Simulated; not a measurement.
We consider rock-salt PbTe, described by G0W0@LDA (plane waves, hard PAW, contour deformation).

The same calculation (at the measured cell, 33.730 Å³/atom) with different numerical settings; throughout: k mesh 2×2×2:

```json
[
 {"run": "1", "response cutoff (eV)": "100", "empty bands": "281", "quasiparticle gap on the mesh (eV)": "0.857", "quasiparticle gap at Γ (eV)": "5.382", "rough time": "10 core-s"},
 {"run": "2", "response cutoff (eV)": "150", "empty bands": "517", "quasiparticle gap on the mesh (eV)": "0.911", "quasiparticle gap at Γ (eV)": "5.403", "rough time": "30 core-s"},
 {"run": "3", "response cutoff (eV)": "200", "empty bands": "796", "quasiparticle gap on the mesh (eV)": "0.943", "quasiparticle gap at Γ (eV)": "5.393", "rough time": "60 core-s"},
 {"run": "4", "response cutoff (eV)": "250", "empty bands": "1112", "quasiparticle gap on the mesh (eV)": "0.957", "quasiparticle gap at Γ (eV)": "5.398", "rough time": "3 core-min"},
 {"run": "5", "response cutoff (eV)": "300", "empty bands": "1462", "quasiparticle gap on the mesh (eV)": "0.965", "quasiparticle gap at Γ (eV)": "5.402", "rough time": "3 core-min"}
]
```

In the column quasiparticle gap on the mesh (eV) the first row differs from the last by -0.108 and the next to last by -0.008.

The last row is no converged limit: other settings stay fixed.

Spin–orbit coupling is not included.

Note: filled d or f shells below the valence bands can shift G0W0 gaps through exchange with them, which wasn't tested here.
